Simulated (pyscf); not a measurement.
Elementary routes open to HS–GeH: (SMILES [SH][GeH]) [singlet] + H₂ (SMILES [H][H]) in the gas phase (singlet surface):
A. H₂S (SMILES S) + GeH₂ (SMILES [GeH2]) [singlet] (Ge–S, H–H broken; H–S, Ge–H formed)
B. S=GeH₂ (SMILES [S]=[GeH2]) + H₂ (SMILES [H][H]) (H–S, H–H broken; H–H, Ge–H formed)

Structures and frequencies: ωB97X-D3(BJ)/def2-SVP in PySCF.

Question: Rank the routes by free-energy barrier at 900 K, lowest first, for ωB97M-D3(BJ)/def2-TZVP energies (ideal gas, 1 atm, RRHO with modes under 100 cm⁻¹ raised to 100, one conformer, R ln 2 for chiral ones without a mode under 150 cm⁻¹).

Answer: A (2.14 eV), B (3.40 eV)

Route A is the fastest of these, ahead of the next by 1.26 eV. The most stable products are those of B (ΔG = +0.48 eV), whose barrier is 1.26 eV higher: the kinetic and the thermodynamic product differ. At 298 K A is still the fastest. A: On the product side the descent ends in an adduct with a Ge–S contact, 0.80 eV under the separated species and 0.67 eV under the saddle at ωB97X-D3(BJ)/def2-TZVP. Only these routes are compared; each barrier is that of the saddle found, and lower ones may exist. Elements up to Kr have no core potential and no relativistic terms here.
